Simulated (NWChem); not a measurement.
Species: trifluoromethane (CHF₃); SMILES C(F)(F)F

Results from NWChem. Medium grid unless said otherwise, to which SCAN and Minnesota functionals are sensitive. Structure relaxed at the PBE0/def2-SVP level. Hybrids' shares of exact exchange are those that their runs print; pure functionals count as 0. The functionals differ in more than this share.

```csv
row,share of exact exchange,orbital gap (eV)
"LDA (Slater exchange, VWN5)/def2-TZVPD",0.00,9.55
PBE/def2-TZVPD,0.00,9.37
B3LYP/def2-TZVPD,0.20,11.28
PBE0/def2-TZVPD,0.25,11.83
M06-2X/def2-TZVPD,0.54,13.60
Hartree-Fock/def2-TZVPD,1.00,withheld
```

### Question
Fit a straight line of the last column on the one before it, predict the withheld value, and compare with the run.

### Answer

1. Means of the 5 shown rows: x = 0.198, y = 11.126. Slope Σ(x − x̄)(y − ȳ)/Σ(x − x̄)² = 1.543/0.1981 = 7.789; intercept 9.584.
2. The shown rows scatter about the line by 0.196 (root mean square); the largest residual is +0.30, at PBE0/def2-TZVPD.
3. At x = 1.00 (Hartree-Fock/def2-TZVPD; beyond the shown range) the line gives 17.37.
4. The run gives 18.02, +0.65 from the line, 3.3 times the scatter.
